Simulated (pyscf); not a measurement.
`[AsH2]` [doublet] + `[OH2]` → `[OH][AsH2]` + `[H]` [doublet], a substitution at O (doublet surface; H–O broken, As–O formed). Single points on ωB97X-D3(BJ)/def2-SVP structures (PySCF, gas phase). Correlated levels are frozen-core, on RHF or UHF. ΔMP2 is the change of the MP2 total energy from the triple- to the quadruple-zeta basis. Energies in eV from the separated reactants.

Small-basis levels: PySCF, no dispersion term, spherical d functions. AM1 to PM7: differences of heats of formation from MOPAC. Open shells are spin-unrestricted. 

```json
[
 {"level": "HF/6-31G*+LANL2DZ", "barrier": "2.87", "reaction energy": "+1.90"},
 {"level": "MP2/6-31G*+LANL2DZ", "barrier": "2.25", "reaction energy": "+1.50"},
 {"level": "B3LYP/6-31G*+LANL2DZ", "barrier": "2.00", "reaction energy": "+1.95"},
 {"level": "M06-2X/6-31G*+LANL2DZ", "barrier": "2.00", "reaction energy": "+1.64"},
 {"level": "PBE/def2-SVP", "barrier": "1.61", "reaction energy": "+1.62"},
 {"level": "PM3", "barrier": "1.21", "reaction energy": "+1.43"},
 {"level": "PM7", "barrier": "1.43", "reaction energy": "+2.00"},
 {"level": "CCSD(T)/def2-TZVPP + ΔMP2(QZVPP)", "barrier": "2.32", "reaction energy": "+1.89"}
]
```

Against the last row the barrier runs from -1.11 (PM3) to +0.55 eV (HF/6-31G*+LANL2DZ). At PBE/def2-SVP, PM3, PM7 this geometry lies under one side, so the entry may be no barrier of that level: it is a single point on another level's saddle. CCSD(T)/def2-TZVPP + ΔMP2(QZVPP) has limits of its own. This is the saddle that the search found; another between the same sides may lie lower. The angle at the attacked O is 152°. The CCSD(T) − MP2 part came from the unnamed code, without density fitting, on the same reference. The frozen core leaves the outer d or s,p core shells of the metals and heavy elements correlated in the MP2 and CC values, and def2-TZVPP describes them poorly, which can shift differences by a few kcal/mol. In the def2 sets elements up to Kr have no core potential.
